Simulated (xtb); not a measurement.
trans-ethylamine (C$_{2}$H$_{7}$N), singlet, at a GFN2-xTB geometry. Base run: GFN1-xTB in xtb.

Here is a job for xtb.
```
$ xtb mol.xyz --gfn 1 --chrg 0 --uhf 0 --json

# file mol.xyz
10

C      1.21347580    -0.33489211    -0.00053948
C     -0.01511352     0.57959694    -0.00065065
N     -1.29044637    -0.11469946     0.00111158
H      2.12582993     0.25587901    -0.00190763
H      1.21478843    -0.97056086     0.88382899
H      1.21344556    -0.97257980    -0.88345425
H      0.00625613     1.22117055    -0.88594093
H      0.00760037     1.22319154     0.88313798
H     -1.36186295    -0.71028181     0.82013011
H     -1.36310650    -0.71215141    -0.81643455
```

The base run was repeated with changes; each row names its change, and settings that it needs were set with it.

```
change                         ΔE vs base (kcal/mol)  SCF cycles  dipole (D)
-----------------------------  ---------------------  ----------  ----------
base                                           0.000           8        1.79
charge = 2; multiplicity = 1                   874.1          17           -
charge = 1; multiplicity = 2                   349.0          10           -
charge = 1; multiplicity = 4                   578.1          17           -
charge = 0; multiplicity = 3                   195.5          20        0.46
charge = 0; multiplicity = 5                   428.6          19        1.21
charge = -1; multiplicity = 2                  -0.82          18           -
```

All states are at the same geometry, so the differences are vertical. In GFN-xTB differences between charges lack an empirical shift and aren't ionisation energies, and spin states lack spin polarisation.
